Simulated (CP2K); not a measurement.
# A workflow on B3H9 ((H2B-mu-H)3)

Aim: a geometry optimisation (GFN0-xTB), then a structure relaxation (GFN0-xTB), then a geometry optimisation (GFN0-xTB), then a geometry optimisation (GFN0-xTB), then a structure relaxation (GFN0-xTB), then a geometry optimisation (GFN0-xTB) of B3H9 ((H2B-mu-H)3). 

Program for the calculation: CP2K 2026.2.

4 further runs of the same task are left out: 1 that didn't finish, 3 set aside as unsound or not needed.

## Step 1: The structure to begin with

The species is B3H9 (12 atoms), meant as a singlet with charge 0. The run starts from this shape.

Bond lengths: B1–H2 1.174 Å, B1–H3 1.175 Å, B1–H4 1.288 Å, H4–B5 1.287 Å, B5–H6 1.175 Å, B5–H7 1.175 Å, B5–H8 1.289 Å, H8–B9 1.289 Å, B9–H10 1.175 Å, B9–H11 1.175 Å, B1–H12 1.288 Å, B9–H12 1.289 Å. Some angles: B1–H4–B5 131.7°, B5–H8–B9 131.6°, B1–H12–B9 131.7°, H2–B1–H3 118.7°, H2–B1–H4 107.4°, H2–B1–H12 107.4°, H3–B1–H4 107.3°, H3–B1–H12 107.3°, H4–B1–H12 108.3°, H4–B5–H6 107.4°.

## Step 2: A geometry optimisation at GFN0-xTB (held atoms (9, 8), held value 1.2886 angstrom, restraint k 0.5 a.u.) (run 1)

job.inp reads:

```
&GLOBAL
  PROJECT_NAME job
  RUN_TYPE GEO_OPT
  PRINT_LEVEL LOW
&END
&FORCE_EVAL
  METHOD QS
  &DFT
    CHARGE 0
    MULTIPLICITY 1
    &QS
      METHOD XTB
      EPS_DEFAULT 1.0E-10
      &XTB
        GFN_TYPE 0
        CHECK_ATOMIC_CHARGES F
      &END
    &END
    &POISSON
      PERIODIC NONE
      POISSON_SOLVER ANALYTIC
    &END
    &SCF
      SCF_GUESS ATOMIC
      EPS_SCF 1.0E-06
      MAX_SCF 150
      ADDED_MOS 8
      &DIAGONALIZATION
        ALGORITHM STANDARD
      &END
      &MIXING
        METHOD DIRECT_P_MIXING
        ALPHA 0.4
      &END
    &END
    &PRINT
      &MOMENTS
        PERIODIC F
        REFERENCE COM
        MAX_MOMENT 1
      &END
      &MULLIKEN OFF
      &END
      &HIRSHFELD OFF
      &END
    &END
  &END
  &SUBSYS
    &CELL
      ABC [angstrom] 15.4 15.8 15.9
      PERIODIC NONE
    &END
    &COORD
      B      0.061070     0.916400    -0.999120
      H      0.963740     1.664840    -1.064920
      H     -0.784320     0.979390    -1.812500
      H     -0.498010     1.087250     0.148940
      B     -0.614700     0.310680     1.169190
      H     -1.760820     0.103100     1.323300
      H     -0.006600     0.795590     2.049840
      H     -0.054143    -0.815531     0.888511
      B      0.553100    -1.227570    -0.170720
      H      1.673690    -1.424520     0.121490
      H     -0.077930    -2.113490    -0.614210
      H      0.544940    -0.276140    -1.039820
    &END
    &TOPOLOGY
      &CENTER_COORDINATES
      &END
    &END
    &COLVAR
      &DISTANCE
        ATOMS 9 8
      &END
    &END
  &END
&END
&MOTION
  &GEO_OPT
    OPTIMIZER BFGS
    MAX_ITER 100
    MAX_FORCE 0.001
    RMS_FORCE 6.7E-04
  &END
  &CONSTRAINT
    &COLLECTIVE
      COLVAR 1
      INTERMOLECULAR T
      TARGET [angstrom] 1.2886
      &RESTRAINT
        K 0.5
      &END
    &END
  &END
  &PRINT
    &TRAJECTORY
      &EACH
        GEO_OPT 1
      &END
    &END
    &FORCES ON
      &EACH
        GEO_OPT 1
      &END
    &END
    &RESTART OFF
    &END
    &RESTART_HISTORY OFF
    &END
  &END
&END
```

Started as:

```sh
$ OMP_NUM_THREADS=1 cp2k.psmp job.inp > job.out
```

The log of the run:

```text
CP2K| version string:                                       CP2K version 2026.2
[...]
 GLOBAL| Method name                                                        CP2K
[...]
 GLOBAL| Run type                                                        GEO_OPT
[...]
                             - Atoms:                                         12
[...]
                             - Spherical basis functions:                     30
[...]
 Number of electrons:                                                         18
[...]
 ENERGY| Total FORCE_EVAL ( QS ) energy [hartree]             -8.992056397363390
[...]
 OPT| Step number                                                              0
[...]
 OPT| Total energy [hartree]                                       -8.9920563974
[...]
 OPT| Step number                                                              6
[...]
 OPT| Total energy [hartree]                                       -8.9926026367
[...]
 OPT| Step number                                                              7
[...]
 OPT| Total energy [hartree]                                       -8.9926028606
[...]
 ***                    GEOMETRY OPTIMIZATION COMPLETED                      ***
[...]
 TB_DIPOLE| Moment [Debye]         -0.05975626       0.05681928       0.06303199
 TB_DIPOLE| Derivative [a.u.]       0.00000000       0.00000000       0.00000000
 ENERGY| Total FORCE_EVAL ( QS ) energy [hartree]             -8.992602860600933
[...]
```

Wall time 0.26 s (1 thread of Arm Neoverse V2, shared host).

Steps, from the record of the run:

```
step  energy from the first frame kept (eV)
   1                                 0.0000
   2                                 0.0002
   3                                -0.0060
   4                                -0.0070
   5                                -0.0072
   6                                -0.0072
   7                                -0.0073
   8                                -0.0073
```

After the run. Bond lengths: B1–H2 1.174 Å, B1–H3 1.174 Å, B1–H4 1.302 Å, H4–B5 1.301 Å, B5–H6 1.174 Å, B5–H7 1.174 Å, B5–H8 1.306 Å, H8–B9 1.289 Å, B9–H10 1.175 Å, B9–H11 1.175 Å, B1–H12 1.301 Å, B9–H12 1.302 Å. Some angles: B1–H4–B5 134.2°, B5–H8–B9 134.7°, B1–H12–B9 134.3°, H2–B1–H3 118.1°, H2–B1–H4 108.1°, H2–B1–H12 108.2°, H3–B1–H4 108.1°, H3–B1–H12 108.1°, H4–B1–H12 105.6°, H4–B5–H6 108.2°.

## Step 3: A geometry optimisation at GFN0-xTB (held atoms (9, 8), held value 1.6108 angstrom, restraint k 0.5 a.u.) (run 2)

calc.inp reads:

```
&GLOBAL
   PROJECT calc
   RUN_TYPE GEO_OPT
   PRINT_LEVEL LOW
&END GLOBAL

# ionic moves
&MOTION
   &GEO_OPT
      OPTIMIZER BFGS
      MAX_ITER 100
      MAX_FORCE 0.001
      RMS_FORCE 6.7E-04
   &END GEO_OPT
   &CONSTRAINT
      &COLLECTIVE
         COLVAR 1
         INTERMOLECULAR T
         TARGET [angstrom] 1.6108
         &RESTRAINT
            K 0.5
         &END RESTRAINT
      &END COLLECTIVE
   &END CONSTRAINT
   # extra output
   &PRINT
      &TRAJECTORY
         &EACH
            GEO_OPT 1
         &END EACH
      &END TRAJECTORY
      &FORCES ON
         &EACH
            GEO_OPT 1
         &END EACH
      &END FORCES
      &RESTART OFF
      &END RESTART
      &RESTART_HISTORY OFF
      &END RESTART_HISTORY
   &END PRINT
&END MOTION

&FORCE_EVAL
   METHOD Quickstep
   &DFT
      # Quickstep
      &QS
         METHOD XTB
         EPS_DEFAULT 1.0E-10
         &XTB
            GFN_TYPE 0
            CHECK_ATOMIC_CHARGES F
         &END XTB
      &END QS
      # cluster boundary conditions
      &POISSON
         PERIODIC NONE
         POISSON_SOLVER ANALYTIC
      &END POISSON
      &SCF
         SCF_GUESS ATOMIC
         EPS_SCF 1.0E-06
         MAX_SCF 150
         ADDED_MOS 8
         &DIAGONALIZATION
            ALGORITHM STANDARD
         &END DIAGONALIZATION
         &MIXING
            METHOD DIRECT_P_MIXING
            ALPHA 0.4
         &END MIXING
      &END SCF
      # extra output
      &PRINT
         &MOMENTS
            PERIODIC F
            REFERENCE COM
            MAX_MOMENT 1
         &END MOMENTS
         &MULLIKEN OFF
         &END MULLIKEN
         &HIRSHFELD OFF
         &END HIRSHFELD
      &END PRINT
   &END DFT
   # structure
   &SUBSYS
      # vacuum box
      &CELL
         ABC 15.4 15.8 15.9
         PERIODIC NONE
      &END CELL
      &COORD
         B      0.061070     0.916400    -0.999120
         H      0.963740     1.664840    -1.064920
         H     -0.784320     0.979390    -1.812500
         H     -0.498010     1.087250     0.148940
         B     -0.614700     0.310680     1.169190
         H     -1.760820     0.103100     1.323300
         H     -0.006600     0.795590     2.049840
         H     -0.205978    -0.712506     1.153360
         B      0.553100    -1.227570    -0.170720
         H      1.673690    -1.424520     0.121490
         H     -0.077930    -2.113490    -0.614210
         H      0.544940    -0.276140    -1.039820
      &END COORD
      &TOPOLOGY
         &CENTER_COORDINATES
         &END CENTER_COORDINATES
      &END TOPOLOGY
      &COLVAR
         &DISTANCE
            ATOMS 9 8
         &END DISTANCE
      &END COLVAR
   &END SUBSYS
&END FORCE_EVAL
```

Started as:

```sh
$ OMP_NUM_THREADS=1 cp2k.psmp -i calc.inp -o calc.out
```

The log of the run:

```text
CP2K| version string:                                       CP2K version 2026.2
[...]
 GLOBAL| Method name                                                        CP2K
[...]
 GLOBAL| Run type                                                        GEO_OPT
[...]
                             - Atoms:                                         12
[...]
                             - Spherical basis functions:                     30
[...]
 Number of electrons:                                                         18
[...]
 ENERGY| Total FORCE_EVAL ( QS ) energy [hartree]             -8.975728422135433
[...]
 OPT| Step number                                                              0
[...]
 OPT| Total energy [hartree]                                       -8.9757284221
[...]
 OPT| Step number                                                             10
[...]
 OPT| Total energy [hartree]                                       -8.9908374969
[...]
 OPT| Step number                                                             11
[...]
 OPT| Total energy [hartree]                                       -8.9908381202
[...]
 ***                    GEOMETRY OPTIMIZATION COMPLETED                      ***
[...]
 TB_DIPOLE| Moment [Debye]          1.22083525      -1.54490493      -1.48348840
 TB_DIPOLE| Derivative [a.u.]       0.00000000       0.00000000       0.00000000
 ENERGY| Total FORCE_EVAL ( QS ) energy [hartree]             -8.990838120248748
[...]
```

It took 0.3 s on 1 thread of Arm Neoverse V2, shared host.

Steps, from the record of the run:

```
step  energy from the first frame kept (eV)
   1                                 0.0000
   2                                 1.0048
   3                                -0.3453
   4                                -0.3527
   5                                -0.3560
   6                                -0.3574
   7                                -0.3577
   8                                -0.3578
   9                                -0.3579
  10                                -0.3579
  11                                -0.3579
  12                                -0.3579
```

After the run. Bond lengths: B1–H2 1.175 Å, B1–H3 1.175 Å, B1–H4 1.283 Å, H4–B5 1.328 Å, B5–H6 1.179 Å, B5–H7 1.179 Å, B5–H8 1.228 Å, B9–H10 1.166 Å, B9–H11 1.166 Å, B1–H12 1.319 Å, B9–H12 1.308 Å. Some angles: B1–H4–B5 139.0°, B1–H12–B9 137.1°, H2–B1–H3 118.1°, H2–B1–H4 109.0°, H2–B1–H12 107.3°, H3–B1–H4 108.9°, H3–B1–H12 107.3°, H4–B1–H12 105.5°, H4–B5–H6 105.5°, H4–B5–H7 105.6°.

## Step 4: A geometry optimisation at GFN0-xTB (held atoms (9, 8), held value 1.933 angstrom, restraint k 0.5 a.u.) (run 3)

job.inp reads:

```
&GLOBAL
  PROJECT job
  RUN_TYPE GEO_OPT
  PRINT_LEVEL LOW
&END GLOBAL
&FORCE_EVAL
  METHOD QS
  &DFT
    CHARGE 0
    MULTIPLICITY 1
    &QS
      METHOD XTB
      EPS_DEFAULT 1.0E-10
      &XTB
        GFN_TYPE 0
        CHECK_ATOMIC_CHARGES F
      &END XTB
    &END QS
    &POISSON
      PERIODIC NONE
      POISSON_SOLVER ANALYTIC
    &END POISSON
    &SCF
      SCF_GUESS ATOMIC
      EPS_SCF 1.0E-06
      MAX_SCF 150
      ADDED_MOS 8
      &DIAGONALIZATION
        ALGORITHM STANDARD
      &END DIAGONALIZATION
      &MIXING
        METHOD DIRECT_P_MIXING
        ALPHA 0.4
      &END MIXING
    &END SCF
    &PRINT
      &MOMENTS
        PERIODIC F
        REFERENCE COM
        MAX_MOMENT 1
      &END MOMENTS
      &MULLIKEN OFF
      &END MULLIKEN
      &HIRSHFELD OFF
      &END HIRSHFELD
    &END PRINT
  &END DFT
  &SUBSYS
    &CELL
      ABC [angstrom] 15.4 15.8 15.9
      PERIODIC NONE
    &END CELL
    &COORD
      B      0.061070     0.916400    -0.999120
      H      0.963740     1.664840    -1.064920
      H     -0.784320     0.979390    -1.812500
      H     -0.498010     1.087250     0.148940
      B     -0.614700     0.310680     1.169190
      H     -1.760820     0.103100     1.323300
      H     -0.006600     0.795590     2.049840
      H     -0.357812    -0.609480     1.418208
      B      0.553100    -1.227570    -0.170720
      H      1.673690    -1.424520     0.121490
      H     -0.077930    -2.113490    -0.614210
      H      0.544940    -0.276140    -1.039820
    &END COORD
    &TOPOLOGY
      &CENTER_COORDINATES
      &END CENTER_COORDINATES
    &END TOPOLOGY
    &COLVAR
      &DISTANCE
        ATOMS 9 8
      &END DISTANCE
    &END COLVAR
  &END SUBSYS
&END FORCE_EVAL
&MOTION
  &GEO_OPT
    OPTIMIZER BFGS
    MAX_ITER 100
    MAX_FORCE 0.001
    RMS_FORCE 6.7E-04
  &END GEO_OPT
  &CONSTRAINT
    &COLLECTIVE
      COLVAR 1
      INTERMOLECULAR T
      TARGET [angstrom] 1.9330
      &RESTRAINT
        K 0.5
      &END RESTRAINT
    &END COLLECTIVE
  &END CONSTRAINT
  &PRINT
    &TRAJECTORY
      &EACH
        GEO_OPT 1
      &END EACH
    &END TRAJECTORY
    &FORCES ON
      &EACH
        GEO_OPT 1
      &END EACH
    &END FORCES
    &RESTART OFF
    &END RESTART
    &RESTART_HISTORY OFF
    &END RESTART_HISTORY
  &END PRINT
&END MOTION
```

Started as:

```sh
$ OMP_NUM_THREADS=1 cp2k.psmp -i job.inp -o job.out
```

The log of the run:

```text
CP2K| version string:                                       CP2K version 2026.2
[...]
 GLOBAL| Method name                                                        CP2K
[...]
 GLOBAL| Run type                                                        GEO_OPT
[...]
                             - Atoms:                                         12
[...]
                             - Spherical basis functions:                     30
[...]
 Number of electrons:                                                         18
[...]
 ENERGY| Total FORCE_EVAL ( QS ) energy [hartree]             -8.925587765532125
[...]
 OPT| Step number                                                              0
[...]
 OPT| Total energy [hartree]                                       -8.9255877655
[...]
 OPT| Step number                                                             14
[...]
 OPT| Total energy [hartree]                                       -8.9873298669
[...]
 OPT| Step number                                                             15
[...]
 OPT| Total energy [hartree]                                       -8.9873328831
[...]
 ***                    GEOMETRY OPTIMIZATION COMPLETED                      ***
[...]
 TB_DIPOLE| Moment [Debye]          2.10417924      -2.29121689      -2.88360486
 TB_DIPOLE| Derivative [a.u.]       0.00000000       0.00000000       0.00000000
 ENERGY| Total FORCE_EVAL ( QS ) energy [hartree]             -8.987332883054432
[...]
```

Wall time 0.34 s (1 thread of Arm Neoverse V2, shared host).

Steps, from the record of the run:

```
step  energy from the first frame kept (eV)
   1                                 0.0000
   2                                -2.4670
   3                                -3.4763
   4                                -3.5206
   5                                -3.5704
   6                                -3.5825
   7                                -3.5918
   8                                -3.5934
   9                                -3.5951
  10                                -3.5961
  11                                -3.5970
  12                                -3.5976
  13                                -3.5980
  14                                -3.5982
  15                                -3.5983
  16                                -3.5983
```

After the run. Bond lengths: B1–H2 1.174 Å, B1–H3 1.174 Å, B1–H4 1.268 Å, H4–B5 1.358 Å, B5–H6 1.182 Å, B5–H7 1.182 Å, B5–H8 1.198 Å, B9–H10 1.163 Å, B9–H11 1.163 Å, B1–H12 1.359 Å, B9–H12 1.264 Å. Some angles: B1–H4–B5 145.2°, B1–H12–B9 141.4°, H2–B1–H3 118.6°, H2–B1–H4 110.2°, H2–B1–H12 106.1°, H3–B1–H4 110.1°, H3–B1–H12 106.1°, H4–B1–H12 104.7°, H4–B5–H6 104.0°, H4–B5–H7 104.0°.

## Step 5: A structure relaxation at GFN0-xTB (held atoms (9, 8), held value 2.2551 angstrom, restraint k 0.5 a.u.) (run 4)

run.inp reads:

```
&GLOBAL
  PROJECT_NAME run
  RUN_TYPE GEO_OPT
  PRINT_LEVEL LOW
&END GLOBAL
&MOTION
  &GEO_OPT
    OPTIMIZER BFGS
    MAX_ITER 100
    MAX_FORCE 0.001
    RMS_FORCE 6.7E-04
  &END GEO_OPT
  &CONSTRAINT
    &COLLECTIVE
      COLVAR 1
      INTERMOLECULAR T
      TARGET [angstrom] 2.2551
      &RESTRAINT
        K 0.5
      &END RESTRAINT
    &END COLLECTIVE
  &END CONSTRAINT
  &PRINT
    &TRAJECTORY
      &EACH
        GEO_OPT 1
      &END EACH
    &END TRAJECTORY
    &FORCES ON
      &EACH
        GEO_OPT 1
      &END EACH
    &END FORCES
    &RESTART OFF
    &END RESTART
    &RESTART_HISTORY OFF
    &END RESTART_HISTORY
  &END PRINT
&END MOTION
&FORCE_EVAL
  METHOD Quickstep
  &DFT
    &QS
      METHOD XTB
      EPS_DEFAULT 1.0E-10
      &XTB
        GFN_TYPE 0
        CHECK_ATOMIC_CHARGES F
      &END XTB
    &END QS
    &POISSON
      PERIODIC NONE
      POISSON_SOLVER ANALYTIC
    &END POISSON
    &SCF
      SCF_GUESS ATOMIC
      EPS_SCF 1.0E-06
      MAX_SCF 150
      ADDED_MOS 8
      &DIAGONALIZATION
        ALGORITHM STANDARD
      &END DIAGONALIZATION
      &MIXING
        METHOD DIRECT_P_MIXING
        ALPHA 0.4
      &END MIXING
    &END SCF
    &PRINT
      &MOMENTS
        PERIODIC F
        REFERENCE COM
        MAX_MOMENT 1
      &END MOMENTS
      &MULLIKEN OFF
      &END MULLIKEN
      &HIRSHFELD OFF
      &END HIRSHFELD
    &END PRINT
  &END DFT
  &SUBSYS
    &CELL
      ABC 15.4 15.8 15.9
      PERIODIC NONE
    &END CELL
    &COORD
      B      0.061070     0.916400    -0.999120
      H      0.963740     1.664840    -1.064920
      H     -0.784320     0.979390    -1.812500
      H     -0.498010     1.087250     0.148940
      B     -0.614700     0.310680     1.169190
      H     -1.760820     0.103100     1.323300
      H     -0.006600     0.795590     2.049840
      H     -0.509599    -0.506486     1.682975
      B      0.553100    -1.227570    -0.170720
      H      1.673690    -1.424520     0.121490
      H     -0.077930    -2.113490    -0.614210
      H      0.544940    -0.276140    -1.039820
    &END COORD
    &TOPOLOGY
      &CENTER_COORDINATES
      &END CENTER_COORDINATES
    &END TOPOLOGY
    &COLVAR
      &DISTANCE
        ATOMS 9 8
      &END DISTANCE
    &END COLVAR
  &END SUBSYS
&END FORCE_EVAL
```

Started as:

```sh
$ OMP_NUM_THREADS=1 cp2k.psmp -i run.inp > run.out 2>&1
```

The log of the run:

```text
CP2K| version string:                                       CP2K version 2026.2
[...]
 GLOBAL| Method name                                                        CP2K
[...]
 GLOBAL| Run type                                                        GEO_OPT
[...]
                             - Atoms:                                         12
[...]
                             - Spherical basis functions:                     30
[...]
 Number of electrons:                                                         18
[...]
 ENERGY| Total FORCE_EVAL ( QS ) energy [hartree]             -8.875096263240842
[...]
 OPT| Step number                                                              0
[...]
 OPT| Total energy [hartree]                                       -8.8750962632
[...]
 OPT| Step number                                                             30
[...]
 OPT| Total energy [hartree]                                       -8.9880700703
[...]
 OPT| Step number                                                             31
[...]
 OPT| Total energy [hartree]                                       -8.9880702908
[...]
 ***                    GEOMETRY OPTIMIZATION COMPLETED                      ***
[...]
 TB_DIPOLE| Moment [Debye]          1.41674884      -1.52660715      -1.94738302
 TB_DIPOLE| Derivative [a.u.]       0.00000000       0.00000000       0.00000000
 ENERGY| Total FORCE_EVAL ( QS ) energy [hartree]             -8.988070290808999
[...]
```

Wall time 0.44 s (1 thread of Arm Neoverse V2, shared host).

Step by step:

```
step  energy from the first frame kept (eV)
   1                                 0.0000
   3                                -2.9141
   5                                -3.0676
   7                                -3.1503
   9                                -3.1597
  11                                -3.1656
  13                                -3.1711
  15                                -3.1737
  17                                -3.1746
  19                                -3.1754
  21                                -2.7497
  23                                -3.2033
  25                                -3.2261
  27                                -3.2284
  29                                -3.2286
  31                                -3.2286
  32                                -3.2286
```

After the run. Bond lengths: B1–H2 1.173 Å, B1–H3 1.173 Å, B1–H4 1.210 Å, B5–H6 1.177 Å, B5–H7 1.177 Å, B5–H8 1.181 Å, B9–H10 1.167 Å, B9–H11 1.167 Å, B9–H12 1.205 Å. Angles: H2–B1–H3 120.2°, H2–B1–H4 115.5°, H3–B1–H4 115.5°, H6–B5–H7 118.0°, H6–B5–H8 117.2°, H7–B5–H8 117.2°, H10–B9–H11 123.0°, H10–B9–H12 118.2°, H11–B9–H12 118.3°.

[end of part 1 of 2]
